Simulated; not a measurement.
Species: C₆H₁₁, net charge 0, doublet state. It need not be the lowest isomer of its formula. 
Geometry from a B3LYP-D3(BJ)/def2-TZVP optimisation:
SMILES: C=CC[C](C)C
```xyz
17

C     -0.7058    -0.3394    -0.6211
C     -1.3126     1.0022    -0.8446
C     -1.5639    -1.4424    -0.1057
C      0.7833    -0.4321    -0.4576
C      1.2190     0.0382     0.9083
C      1.9291     1.1340     1.1445
H     -1.4443     1.5545     0.0992
H     -0.6848     1.6274    -1.4841
H     -2.3017     0.9229    -1.3026
H     -2.5409    -1.4527    -0.5959
H     -1.7626    -1.3417     0.9740
H     -1.0966    -2.4196    -0.2491
H      1.1049    -1.4695    -0.6002
H      1.2853     0.1763    -1.2161
H      0.8767    -0.5640     1.7458
H      2.1857     1.4407     2.1506
H      2.2837     1.7628     0.3352
```
Charge 0, spin multiplicity 2.


Quantity: enthalpy of formation at 298 K (from the atomisation energy, B3LYP-D3(BJ)/def2-TZVP harmonic zero-point and thermal terms from the program, and the atoms' enthalpies of formation in the G2/97 table; no spin-orbit terms, and no core term in the frozen-core levels), in kcal/mol. Correlated levels leave the core frozen unless marked. UHF or UKS for open shells. Spin-orbit coupling is left out. Non-relativistic. The coupled-cluster limit lacks core correlation, which all-electron functionals hold. Basis-set limits of correlation are two-point, X^-3; Hartree-Fock from the larger set. The bracket is a focal-point correction in the basis named.

```
level                      program  enthalpy of formation at 298 K (kcal/mol)
------------------  --------------  -----------------------------------------
HF/cc-pVTZ                 unnamed                                      429.1
PBE/def2-TZVPD             unnamed                                        5.6
BLYP-D4/def2-TZVPD  unnamed + dftd4                                       38.3
BLYP/def2-TZVPD            unnamed                                       55.9
```

Question: Predict the RI-MP2/CBS(cc-pVTZ,cc-pVQZ)+[CCSD(T)-MP2]/cc-pVTZ result.

Answer: 36.2 kcal/mol
